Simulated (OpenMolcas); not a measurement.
**ROHF/3-21G run of doublet OH**

We compute a single-point energy of doublet OH. 

Program for the calculation: OpenMolcas 26.06.

## 1. The system as given

OH has 2 atoms, charge 0, and is taken as a doublet. As SMILES of the parent species, `[OH-]`. Geometry: relaxed at PBE0-D4/def2-TZVPD. That shape belongs to the parent species and isn't relaxed for this state.

Bond lengths: O1–H2 0.964 Å.

## 2. The energy at ROHF/3-21G

Input file coord.xyz:

```xyz
2

O      0.411800    -0.131800     0.212500
H     -0.411800     0.131800    -0.212500
```

Input file step1.input:

```
* HO Hartree-Fock
>>> EXPORT MOLCAS_PRINT=2
&gateway
baslib=$CurrDir
coord=coord.xyz
basis=3-21G
group=NoSym
&seward
&scf
uhf
spin=2
scramble=0.25
prorbitals=1 1
&rasscf
fileorb=$Project.UnaOrb
spin=2
nactel=1 0 0
inactive=4
ras2=1
outorbitals=Canonical
orblisting=Nothing
```

The basis set 3-21G is read from a file made from the Basis Set Exchange's data (not shown).

Command:

```
$ export MOLCAS_MEM=1860
$ pymolcas step1.input > step1.log
```

The log of the run:

```text
--- Start Module: gateway ---
[...]
--- Stop Module: gateway /rc=_RC_ALL_IS_WELL_ ---
[...]
      Basis functions           11
[...]
--- Start Module: scf ---
[...]
       Convergence after  13 Iterations
[...]
::    Total SCF energy                                -74.9697949989
[...]
      Total spin, S                                     0.5014826571
[...]
--- Stop Module: scf /rc=_RC_ALL_IS_WELL_ ---
--- Start Module: rasscf ---
[...]
      Number of active orbitals                  1
[...]
      Spin quantum number                      0.5
[...]
      Active orbitals                            1
[...]
      Number of CSFs                             1
[...]
      Number of root(s) required                 1
[...]
      Convergence after  5 iterations
[...]
      printout of CI-coefficients larger than  0.05 for root  1
      energy=     -74.968660
      conf/sym  1     Coeff  Weight
             1  u   1.00000 1.00000
      Natural orbitals and occupation numbers for root  1
      sym 1:   1.000000
      ************************************************************************************************************************
      *                                                    Final results                                                     *
[...]
::    RASSCF root number  1 Total energy:    -74.96865997
[...]
      Total electronic charge=    9.000000
      Total            charge=   -0.000000
[...]
      Dipole Moment (debye):
      Origin of the operator (angstrom)=    0.3630   -0.1162    0.1873
                   X= -1.6991E+00               Y=  5.4380E-01               Z= -8.7679E-01           Total=  1.9878E+00
      Quadrupole Moment (debye*angstrom):
[...]
--- Stop Module: rasscf /rc=_RC_ALL_IS_WELL_ ---
[...]
```

Run time: 2.4 s. Hardware: 1 thread of Arm Neoverse V1, shared host; peak memory 0.37 GiB.

## 3. Summary of results

At ROHF/3-21G:

| quantity | value |
| --- | --- |
| total energy | -74.96866 Eh |
| dipole moment | 1.99 D |
